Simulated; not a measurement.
## Nudged elastic band run: C$_{3}$H$_{3}$NO$_{2}$

Input:

```yaml
crystal:
  periodic: [false, false, false]
  atoms:
    - { symbol: C, position_ang: [1.369627, -0.66249, -0.622761] }
    - { symbol: "N", position_ang: [0.174356, -0.855923, -0.221573] }
    - { symbol: C, position_ang: [-0.68491, 0.047011, 0.358641] }
    - { symbol: O, position_ang: [-1.931491, -0.37678, 0.756847] }
    - { symbol: C, position_ang: [-0.342672, 1.325651, 0.581416] }
    - { symbol: O, position_ang: [0.067805, 2.399681, 0.77691] }
    - { symbol: H, position_ang: [1.913912, -1.501219, -1.075063] }
    - { symbol: H, position_ang: [1.911087, 0.299396, -0.54673] }
    - { symbol: H, position_ang: [-2.389013, -0.721628, -0.024787] }
magnetization:
  spin_polarized: true
basis:
  gaussian: { orbitals: def2-SVP }
hamiltonian:
  xc: b3lyp
neb:
  order_check: false
  images: 9
  f_tol: 0.05
  max_iterations: 32
  final_atoms:
    - { symbol: C, position_ang: [1.20246479, -0.13260916, -0.85637452] }
    - { symbol: "N", position_ang: [0.31663046, -0.88030373, -0.38611691] }
    - { symbol: C, position_ang: [-0.48800269, 0.0008149, 0.49267961] }
    - { symbol: O, position_ang: [-1.85267231, -0.10160116, 0.31783702] }
    - { symbol: C, position_ang: [0.0492585, 1.4220603, 0.32623443] }
    - { symbol: O, position_ang: [1.09628549, 1.25234234, -0.44404461] }
    - { symbol: H, position_ang: [2.03914044, -0.34939673, -1.5240111] }
    - { symbol: H, position_ang: [-0.15712864, -0.24900762, 1.53347565] }
    - { symbol: H, position_ang: [-2.11727504, -1.00860014, 0.52322042] }
  initial_path:
    images:
      - { positions_ang: [[1.369627, -0.66249, -0.622761], [0.174356, -0.855923, -0.221573], [-0.68491, 0.047011, 0.358641], [-1.931491, -0.37678, 0.756847], [-0.342672, 1.325651, 0.581416], [0.067805, 2.399681, 0.77691], [1.913912, -1.501219, -1.075063], [1.911087, 0.299396, -0.54673], [-2.389013, -0.721628, -0.024787]] }
      - { positions_ang: [[1.3794263, -0.68626194, -0.61597767], [0.15565955, -0.81661136, -0.31473234], [-0.66194705, 0.07215582, 0.32518869], [-1.88474393, -0.34263657, 0.73596114], [-0.30703948, 1.33867577, 0.55259063], [0.09575311, 2.42144522, 0.75641704], [1.91993028, -1.47741349, -1.12048372], [1.68324993, 0.23132286, -0.36431324], [-2.2915877, -0.78697732, 0.02824946]] }
      - { positions_ang: [[1.3892256, -0.71003388, -0.60919434], [0.13696309, -0.77729972, -0.40789167], [-0.63898409, 0.09730064, 0.29173639], [-1.83799687, -0.30849313, 0.71507529], [-0.27140697, 1.35170054, 0.52376525], [0.12370122, 2.44320944, 0.73592407], [1.92594856, -1.45360797, -1.16590444], [1.45541286, 0.16324972, -0.18189647], [-2.19416241, -0.85232664, 0.08128592]] }
      - { positions_ang: [[1.3990249, -0.73380582, -0.60241101], [0.11826664, -0.73798808, -0.50105101], [-0.61602114, 0.12244546, 0.25828408], [-1.7912498, -0.2743497, 0.69418943], [-0.23577445, 1.36472531, 0.49493988], [0.15164933, 2.46497366, 0.71543111], [1.93196683, -1.42980246, -1.21132517], [1.22757579, 0.09517658, 0.00052029], [-2.09673711, -0.91767596, 0.13432238]] }
      - { positions_ang: [[1.4088242, -0.75757776, -0.59562767], [0.09957018, -0.69867643, -0.59421035], [-0.59305818, 0.14759028, 0.22483178], [-1.74450273, -0.24020626, 0.67330358], [-0.20014193, 1.37775008, 0.46611451], [0.17959745, 2.48673788, 0.69493815], [1.93798511, -1.40599694, -1.25674589], [0.99973872, 0.02710344, 0.18293706], [-1.99931181, -0.98302527, 0.18735884]] }
      - { positions_ang: [[1.4186235, -0.78134971, -0.58884434], [0.08087373, -0.65936479, -0.68736969], [-0.57009523, 0.1727351, 0.19137947], [-1.69775567, -0.20606283, 0.65241772], [-0.16450941, 1.39077485, 0.43728913], [0.20754556, 2.5085021, 0.67444518], [1.94400339, -1.38219143, -1.30216661], [0.77190165, -0.0409697, 0.36535382], [-1.90188652, -1.04837459, 0.24039531]] }
      - { positions_ang: [[1.37539176, -0.6516016, -0.64235038], [0.12802508, -0.70355258, -0.62711913], [-0.55367672, 0.13835106, 0.2516395], [-1.728739, -0.1851705, 0.58550158], [-0.12175583, 1.39703194, 0.41507819], [0.38529354, 2.25727015, 0.45074722], [1.9630308, -1.17563249, -1.34653551], [0.58609559, -0.08257728, 0.59897819], [-1.94496422, -1.0404197, 0.29696033]] }
      - { positions_ang: [[1.33216001, -0.52185349, -0.69585641], [0.17517642, -0.74774037, -0.56686858], [-0.53725821, 0.10396702, 0.31189953], [-1.75972233, -0.16427816, 0.51858544], [-0.07900225, 1.40328903, 0.39286725], [0.56304153, 2.0060382, 0.22704926], [1.98205821, -0.96907355, -1.3909044], [0.40028954, -0.12418487, 0.83260256], [-1.98804193, -1.03246481, 0.35352535]] }
      - { positions_ang: [[1.28892827, -0.39210538, -0.74936245], [0.22232777, -0.79192815, -0.50661802], [-0.5208397, 0.06958298, 0.37215955], [-1.79070565, -0.14338583, 0.4516693], [-0.03624867, 1.40954612, 0.37065631], [0.74078952, 1.75480625, 0.00335131], [2.00108562, -0.76251461, -1.4352733], [0.21448348, -0.16579245, 1.06622692], [-2.03111963, -1.02450992, 0.41009037]] }
      - { positions_ang: [[1.24569653, -0.26235727, -0.80286848], [0.26947912, -0.83611594, -0.44636746], [-0.5044212, 0.03519894, 0.43241958], [-1.82168898, -0.12249349, 0.38475316], [0.00650491, 1.41580321, 0.34844537], [0.9185375, 1.50357429, -0.22034665], [2.02011303, -0.55595567, -1.4796422], [0.02867742, -0.20740003, 1.29985129], [-2.07419734, -1.01655503, 0.46665539]] }
      - { positions_ang: [[1.20246479, -0.13260916, -0.85637452], [0.31663046, -0.88030373, -0.38611691], [-0.48800269, 0.0008149, 0.49267961], [-1.85267231, -0.10160116, 0.31783702], [0.0492585, 1.4220603, 0.32623443], [1.09628549, 1.25234234, -0.44404461], [2.03914044, -0.34939673, -1.5240111], [-0.15712864, -0.24900762, 1.53347565], [-2.11727504, -1.00860014, 0.52322042]] }
```

Command:

```bash
$ dft run input.yaml --threads 2 --pin off --max-ram 3072MiB --backend cpu --events-out ev --progress --plain --runs-dir out
```

Output, in part (warnings, iteration lines):

```
NEB end point (image 0): max|allowed force component| = 7.426e-3 eV/Å (the criterion of neb.relax_end_points is 1.000e-2)
NEB end point (image 10): max|allowed force component| = 9.146e-3 eV/Å (the criterion of neb.relax_end_points is 1.000e-2)
NEB iter   1: max|band force component| = 5.471e1 eV/Å  barrier→ = 12.5331 eV  barrier← = 11.1271 eV  Δτ_max = 0.1998 Å  (615 SCF iters)
NEB iter   2: max|band force component| = 9.848e0 eV/Å  barrier→ = 4.7605 eV  barrier← = 3.3546 eV  Δτ_max = 0.2000 Å  (448 SCF iters)
NEB iter   3: max|band force component| = 4.886e0 eV/Å  barrier→ = 4.0932 eV  barrier← = 2.6873 eV  Δτ_max = 0.1986 Å  (451 SCF iters)
NEB iter   4: max|band force component| = 2.520e0 eV/Å  barrier→ = 3.5195 eV  barrier← = 2.1136 eV  Δτ_max = 0.2000 Å  (376 SCF iters)
NEB iter   5: max|band force component| = 2.354e0 eV/Å  barrier→ = 3.6606 eV  barrier← = 2.2547 eV  Δτ_max = 0.1987 Å  (370 SCF iters)
NEB iter   6: max|band force component| = 1.823e0 eV/Å  barrier→ = 3.6825 eV  barrier← = 2.2765 eV  Δτ_max = 0.1619 Å  (370 SCF iters)
NEB iter   7: max|band force component| = 9.732e-1 eV/Å  barrier→ = 3.5317 eV  barrier← = 2.1258 eV  Δτ_max = 0.2000 Å  (368 SCF iters)
NEB iter   8: max|band force component| = 1.687e0 eV/Å  barrier→ = 3.5830 eV  barrier← = 2.1771 eV  Δτ_max = 0.1941 Å  (406 SCF iters)
NEB iter   9: max|band force component| = 8.303e-1 eV/Å  barrier→ = 3.2591 eV  barrier← = 1.8532 eV  Δτ_max = 0.1993 Å  (349 SCF iters)
NEB iter  10: max|band force component| = 9.913e-1 eV/Å  barrier→ = 3.0475 eV  barrier← = 1.6416 eV  Δτ_max = 0.0999 Å  (363 SCF iters)
NEB iter  11: max|band force component| = 6.401e-1 eV/Å  barrier→ = 2.8499 eV  barrier← = 1.4439 eV  Δτ_max = 0.0991 Å  (374 SCF iters)
NEB iter  12: max|band force component| = 6.185e-1 eV/Å  barrier→ = 2.8058 eV  barrier← = 1.3999 eV  Δτ_max = 0.0991 Å  (367 SCF iters)
NEB iter  13: max|band force component| = 1.008e0 eV/Å  barrier→ = 2.7187 eV  barrier← = 1.3128 eV  Δτ_max = 0.0502 Å  (367 SCF iters)
NEB iter  14: max|band force component| = 4.296e-1 eV/Å  barrier→ = 2.6995 eV  barrier← = 1.2935 eV  CI = image 5  Δτ_max = 0.0995 Å  (355 SCF iters)
NEB iter  15: max|band force component| = 1.351e0 eV/Å  barrier→ = 2.8639 eV  barrier← = 1.4580 eV  CI = image 5  Δτ_max = 0.0500 Å  (360 SCF iters)
NEB iter  16: max|band force component| = 1.434e0 eV/Å  barrier→ = 2.8613 eV  barrier← = 1.4554 eV  CI = image 5  Δτ_max = 0.1011 Å  (365 SCF iters)
NEB iter  17: max|band force component| = 1.631e0 eV/Å  barrier→ = 2.8564 eV  barrier← = 1.4504 eV  CI = image 5  Δτ_max = 0.1982 Å  (367 SCF iters)
NEB iter  18: max|band force component| = 1.795e0 eV/Å  barrier→ = 2.8569 eV  barrier← = 1.4509 eV  CI = image 5  Δτ_max = 0.2000 Å  (487 SCF iters)
NEB iter  19: max|band force component| = 2.636e0 eV/Å  barrier→ = 3.0030 eV  barrier← = 1.5970 eV  CI = image 5  Δτ_max = 0.2000 Å  (379 SCF iters)
NEB iter  20: max|band force component| = 3.732e0 eV/Å  barrier→ = 3.3000 eV  barrier← = 1.8941 eV  CI = image 5  Δτ_max = 0.2000 Å  (380 SCF iters)
NEB iter  21: max|band force component| = 3.249e0 eV/Å  barrier→ = 3.8314 eV  barrier← = 2.4254 eV  CI = image 5  Δτ_max = 0.1969 Å  (371 SCF iters)
NEB iter  22: max|band force component| = 1.727e0 eV/Å  barrier→ = 3.9943 eV  barrier← = 2.5884 eV  CI = image 5  Δτ_max = 0.1966 Å  (437 SCF iters)
NEB iter  23: max|band force component| = 1.521e0 eV/Å  barrier→ = 3.8872 eV  barrier← = 2.4813 eV  CI = image 5  Δτ_max = 0.1716 Å  (398 SCF iters)
NEB iter  24: max|band force component| = 1.774e0 eV/Å  barrier→ = 3.7581 eV  barrier← = 2.3522 eV  CI = image 5  Δτ_max = 0.0866 Å  (381 SCF iters)
NEB iter  25: max|band force component| = 1.407e0 eV/Å  barrier→ = 3.6326 eV  barrier← = 2.2267 eV  CI = image 5  Δτ_max = 0.0872 Å  (385 SCF iters)
NEB iter  26: max|band force component| = 9.949e-1 eV/Å  barrier→ = 3.5504 eV  barrier← = 2.1445 eV  CI = image 5  Δτ_max = 0.0872 Å  (437 SCF iters)
NEB iter  27: max|band force component| = 5.377e-1 eV/Å  barrier→ = 3.4897 eV  barrier← = 2.0837 eV  CI = image 5  Δτ_max = 0.1654 Å  (427 SCF iters)
NEB iter  28: max|band force component| = 1.424e0 eV/Å  barrier→ = 3.4311 eV  barrier← = 2.0251 eV  CI = image 5  Δτ_max = 0.0866 Å  (459 SCF iters)
NEB iter  29: max|band force component| = 4.049e-1 eV/Å  barrier→ = 3.3956 eV  barrier← = 1.9896 eV  CI = image 5  Δτ_max = 0.1686 Å  (465 SCF iters)
NEB iter  30: max|band force component| = 1.762e0 eV/Å  barrier→ = 3.3643 eV  barrier← = 1.9583 eV  CI = image 5  Δτ_max = 0.0889 Å  (386 SCF iters)
NEB iter  31: max|band force component| = 7.020e-1 eV/Å  barrier→ = 3.3494 eV  barrier← = 1.9434 eV  CI = image 5  Δτ_max = 0.0876 Å  (544 SCF iters)
NEB iter  32: max|band force component| = 4.074e-1 eV/Å  barrier→ = 3.3428 eV  barrier← = 1.9368 eV  CI = image 5  Δτ_max = 0.0879 Å  (393 SCF iters)
Error: NEB band did not converge after 32 iterations: max|band force component| = 4.07e-1 eV/Å (threshold 5.0e-2); raise `neb.max_iterations` in a new run, which can start from the last band evaluated (`neb.initial_path`, with `crystal.atoms` and `neb.final_atoms` set to its first and last images), …
```

It did not converge within its limit. The band didn't meet its force threshold, so its energies are provisional: the largest band force was still 0.41 eV/Å, and over the last iterations the top moved between 3.34 and 3.36 eV.

Final band (atoms are numbered from 1 in the order of the input):

| image | path coordinate (Å) | energy (kcal/mol) | C1–H8 (Å) | C1–O6 (Å) | C3–H8 (Å) |
| --- | --- | --- | --- | --- | --- |
| 0 | 0.00 | 0.0 | 1.11 | 3.61 | 2.76 |
| 1 | 0.87 | 0.7 | 1.11 | 3.58 | 2.76 |
| 2 | 1.73 | 0.5 | 1.11 | 3.65 | 2.73 |
| 3 | 2.60 | 5.4 | 1.10 | 3.76 | 2.58 |
| 4 | 3.47 | 15.2 | 1.11 | 3.78 | 2.23 |
| 5 | 4.34 | 77.1 | 1.57 | 3.69 | 1.31 |
| 6 | 5.34 | 51.0 | 2.50 | 4.06 | 1.10 |
| 7 | 6.34 | 51.2 | 2.80 | 3.94 | 1.11 |
| 8 | 7.35 | 47.0 | 3.02 | 3.28 | 1.11 |
| 9 | 8.36 | 39.6 | 3.00 | 2.38 | 1.11 |
| 10 | 9.37 | 32.4 | 2.75 | 1.45 | 1.12 |

Time of the run: 14 min on 2 threads of AMD EPYC 7R43 64-Core Processor (Zen 3), on a shared host, peak memory 0.33 GiB.
